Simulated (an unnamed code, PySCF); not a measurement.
Molecule: ketene, C₂H₂O, charge 0, multiplicity 1. SMILES: C=C=O
Coordinates optimised at B3LYP-D3(BJ)/def2-TZVP (unnamed code):
```xyz
5

C      0.0091     0.0017    -1.2056
C     -0.0008    -0.0001     0.1027
H      0.0282     0.9401    -1.7377
H     -0.0018    -0.9351    -1.7406
O     -0.0096    -0.0018     1.2620
```
Charge 0, spin multiplicity 1.

M06-2X/6-31G* (5d) beside other levels, property by property. Terms: spin-orbit terms left out; each state is the SCF solution reached for its charge and spin; atomisation electronic, to ground-state atoms; dispersion terms only where a functional's name holds one; frozen cores in correlated levels; non-relativistic; UHF or UKS for open shells; 6-31G* and kin with 6d, 5d where marked. CBS(X,Y): correlation extrapolated as X^-3; Hartree-Fock from the larger set. The bracket is a focal-point correction in the basis named. Ab initio and DFT rows: single points at B3LYP-D3(BJ) geometries (unnamed code), with unscaled harmonic terms from B3LYP/6-31G* at its own minima, enthalpies of formation by atomisation with measured atoms. Anions need diffuse functions, which STO-3G, LANL2DZ, def2-SVP, cc-pVDZ and Pople sets without + lack. Levels can end on unlike triplets.

Measured values: Active Thermochemical Tables 1.112 (ions: stationary electron), as tabulated in the package chemicals; NIST CCCBDB, as tabulated in the package chemicals; they hold spin-orbit and core effects, anharmonicity. Coupled cluster (unnamed code) is a level with limits of its own, used here on species with T1 under 0.025 (0.045 for open shells) and stable references: (a) RI-MP2/CBS(aug-cc-pVTZ,aug-cc-pVQZ)+[CCSD(T)-MP2]/aug-cc-pVTZ; (b) RI-MP2/CBS(cc-pVTZ,cc-pVQZ)+[CCSD(T)-MP2]/cc-pVTZ; (c) CCSD(T)/CBS(cc-pVTZ,cc-pVQZ).

```json
[
 {"property": "proton affinity at O (heteroatom site), enthalpy at 298 K, to C=C=[OH+] (kcal/mol)", "M06-2X/6-31G* (5d) (PySCF)": "153.9", "PBE/6-31G* (unnamed code)": "155.1", "B3LYP/STO-3G (unnamed code)": "193.4", "B3LYP/6-31G* (unnamed code)": "156.1", "to compare with": "155.1 coupled cluster (b)"},
 {"property": "deprotonation enthalpy (C-H bond) at 298 K, to [CH-]=C=O + H+ (kcal/mol)", "M06-2X/6-31G* (5d) (PySCF)": "379.9", "PBE/6-31G* (unnamed code)": "381.0", "B3LYP/STO-3G (unnamed code)": "468.4", "B3LYP/6-31G* (unnamed code)": "383.5", "to compare with": "365.8 coupled cluster (a)"},
 {"property": "C-H bond dissociation enthalpy at 298 K, to [CH]=C=O + H atom (kcal/mol)", "M06-2X/6-31G* (5d) (PySCF)": "105.8", "PBE/6-31G* (unnamed code)": "101.4", "B3LYP/STO-3G (unnamed code)": "124.9", "B3LYP/6-31G* (unnamed code)": "103.1", "to compare with": "106.2 measured"},
 {"property": "size of the dipole moment (D)", "M06-2X/6-31G* (5d) (PySCF)": "1.48", "PBE/6-31G* (unnamed code)": "1.31", "B3LYP/STO-3G (unnamed code)": "0.52", "B3LYP/6-31G* (unnamed code)": "1.43", "to compare with": "1.42 measured"},
 {"property": "enthalpy of formation at 298 K (kcal/mol)", "M06-2X/6-31G* (5d) (PySCF)": "-10.9", "PBE/6-31G* (unnamed code)": "-34.9", "B3LYP/STO-3G (unnamed code)": "-38.4", "B3LYP/6-31G* (unnamed code)": "-8.5", "to compare with": "-11.6 measured"},
 {"property": "atomisation energy (kcal/mol)", "M06-2X/6-31G* (5d) (PySCF)": "532.2", "PBE/6-31G* (unnamed code)": "556.3", "B3LYP/STO-3G (unnamed code)": "559.7", "B3LYP/6-31G* (unnamed code)": "529.9", "to compare with": "530.8 coupled cluster (c)"},
 {"property": "vertical triplet-singlet gap, E(triplet) - E(singlet) (eV)", "M06-2X/6-31G* (5d) (PySCF)": "3.67", "PBE/6-31G* (unnamed code)": "3.59", "B3LYP/STO-3G (unnamed code)": "3.58", "B3LYP/6-31G* (unnamed code)": "3.51", "to compare with": "3.82 coupled cluster (a)"},
 {"property": "vertical ionisation energy to the doublet (eV)", "M06-2X/6-31G* (5d) (PySCF)": "9.69", "PBE/6-31G* (unnamed code)": "9.50", "B3LYP/STO-3G (unnamed code)": "7.97", "B3LYP/6-31G* (unnamed code)": "9.58", "to compare with": "9.85 coupled cluster (a)"}
]
```

As the rows show:
- proton affinity at O (heteroatom site), enthalpy at 298 K, to C=C=[OH+]: M06-2X/6-31G* (5d) lies 1.2 kcal/mol below coupled cluster.
- deprotonation enthalpy (C-H bond) at 298 K, to [CH-]=C=O + H+: M06-2X/6-31G* (5d) lies 14.1 kcal/mol above coupled cluster.
- C-H bond dissociation enthalpy at 298 K, to [CH]=C=O + H atom: M06-2X/6-31G* (5d) lies 0.4 kcal/mol below the measured value.
- size of the dipole moment: M06-2X/6-31G* (5d) lies 0.06 D above the measured value.
- enthalpy of formation at 298 K: M06-2X/6-31G* (5d) lies 0.7 kcal/mol above the measured value.
- atomisation energy: M06-2X/6-31G* (5d) lies 1.4 kcal/mol above coupled cluster.
- vertical triplet-singlet gap, E(triplet) - E(singlet): M06-2X/6-31G* (5d) lies 0.15 eV below coupled cluster.
- vertical ionisation energy to the doublet: M06-2X/6-31G* (5d) lies 0.16 eV below coupled cluster.

The properties are those with a value to compare with, at most eight drawn at random. No case is left out for the size of its miss. Left out are saddle points of the reference geometry, anions that the best level run finds unbound, excited spin states, species near biochemistry, cases with under five habitual levels, runs that failed or whose electronic state is in doubt, and table entries that another table contradicts.
